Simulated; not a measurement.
The gradient vanishes at this geometry of acetic acid.

```xyz
8

C     -0.9634    -0.1794    -0.0284
C      0.4501     0.1713    -0.3608
O      1.4018    -0.3709     0.5474
O      0.8061     1.4569    -0.4374
H     -1.6422     0.2801    -0.7586
H     -1.0897    -1.2699    -0.0713
H     -1.2410     0.1788     0.9819
H      2.2785    -0.2671     0.1273
```
Charge 0, spin multiplicity 3.

### Question
Is this stationary point a minimum or a saddle point for PBE/def2-TZVP, unrestricted? Give the evidence from the Hessian.

### Answer
Minimum. Modes (cm⁻¹): 182, 317, 342, 378, 466, 805 (the lowest ones). At this level the state lies 97.7 kcal/mol above the end found at multiplicity 1. At this point <S²> = 2.00.
